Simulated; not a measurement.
`N#CC1CC1`, charge 0, multiplicity 1.

Task: Give a relaxed structure at PBE0-D4/def2-TZVP. (An estimate is asked.)

Result: the program gave:
```xyz
10

N     1.149    2.476   -0.606
C     0.658    1.435   -0.628
C     0.049    0.141   -0.643
C     0.429   -0.859    0.421
C    -0.916   -0.227    0.457
H    -0.157   -0.241   -1.636
H     0.511   -1.891    0.105
H     1.161   -0.543    1.151
H    -1.107    0.524    1.212
H    -1.776   -0.816    0.166
```
Point group Cs.
This is one stationary point; other conformers may exist.

Wall times of runs on this molecule (10 atoms): PBE0-D4/def2-TZVP relaxation, 11 s; PBE0-D4/def2-TZVP vibrational analysis, 76 s. They ran on 4 threads of Arm Neoverse V2. The hosts were shared, and the program was a development build.
